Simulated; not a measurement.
A basis-limit estimate, worked out

An elementary step of C$_{2}$H$_{6}$FO (charge -1), closed shell ([C₂H₅F ([CH3][CH2][F]) + OH]⁻ → [C₂H₄ ([CH2][CH2]) + H₂O + F]⁻; bonds formed: H4–O5; bonds broken: C3–H4; bonds weakened to dative contacts: F1–C2). “Start” is the structure reached by relaxing down from the saddle towards the reactants; PBE0-D4/def2-TZVPD structures. The saddle:

| atom | x (Å) | y (Å) | z (Å) |
| --- | --- | --- | --- |
| F1 | -1.1978 | -2.0798 | -0.6967 |
| C2 | -0.3860 | -1.0952 | 0.0328 |
| C3 | -0.4073 | 0.2718 | -0.4818 |
| H4 | 0.4258 | 1.0299 | 0.3405 |
| O5 | 1.1619 | 1.7185 | 1.0893 |
| H6 | -0.7738 | -1.1596 | 1.0546 |
| H7 | 0.6171 | -1.5345 | 0.0064 |
| H8 | -0.0184 | 0.3363 | -1.5058 |
| H9 | -1.4072 | 0.7193 | -0.4383 |
| H10 | 1.9856 | 1.7932 | 0.5989 |

Computed with an electronic-structure code (basis: def2-TZVPPD and def2-QZVPPD); correlated methods freeze the cores.

Energies in eV:

| quantity | saddle | start |
| --- | --- | --- |
| Hartree–Fock, triple zeta (X = 3) | -6899.99908 | -6900.62307 |
| Hartree–Fock, quadruple zeta (X = 4) | -6900.27903 | -6900.90478 |
| MP2 correlation, X = 3 | -24.71720 | -24.41395 |
| MP2 correlation, X = 4 | -26.47113 | -26.16243 |
| CCSD(T) correlation, X = 3 | -26.22892 | -25.93930 |

Task: Work out the barrier at the basis limit: extrapolate Hartree–Fock as E(X) = E∞ + A exp(−7.88 √X) and the MP2 correlation as E(X) = E∞ + B X^−2.97 (the exponents that Neese and Valeev fitted for def2-TZVPP and QZVPP, reused here for the diffuse sets), then add CCSD(T) − MP2 in triple zeta.

Result: Each step is linear, so take the differences first (saddle − start): Hartree–Fock 0.62399 (X = 3) and 0.62575 (X = 4); MP2 correlation -0.30325 and -0.30870; CCSD(T) correlation -0.28962.
Two points give E∞ = E(4) + w [E(4) − E(3)], with w = 1/(exp(7.88 (2 − √3)) − 1) = 0.1377 for Hartree–Fock and w = 1/((4/3)^2.97 − 1) = 0.7407 for the correlation.
Hartree–Fock: 0.62575 + 0.1377 × 0.00176 = 0.6260 eV.
MP2 correlation: -0.30870 + 0.7407 × (-0.00545) = -0.3127 eV.
CCSD(T) − MP2: -0.28962 − (-0.30325) = 0.0136 eV.
Sum: 0.6260 + (-0.3127) + 0.0136 = 0.3269 eV, or 7.54 kcal/mol. Plain CCSD(T) in triple zeta gives 0.3344 eV, so the larger basis shifts the result by -0.0075 eV.

No T1 diagnostic of these runs exceeds 0.016.

Labels in which every atom is bracketed show which atoms are joined, not bond orders.

For scale, one of the runs: CCSD(T)/def2-TZVPPD, 256 basis functions, launched by `dft run in.yaml --threads 4 --pin off --events-out ev --progress --plain --max-ram 9574MiB`. Hardware: 4 CPU threads of an Arm Neoverse N1, shared host. Wall time 4.5 min; peak host memory 6.2 GiB.
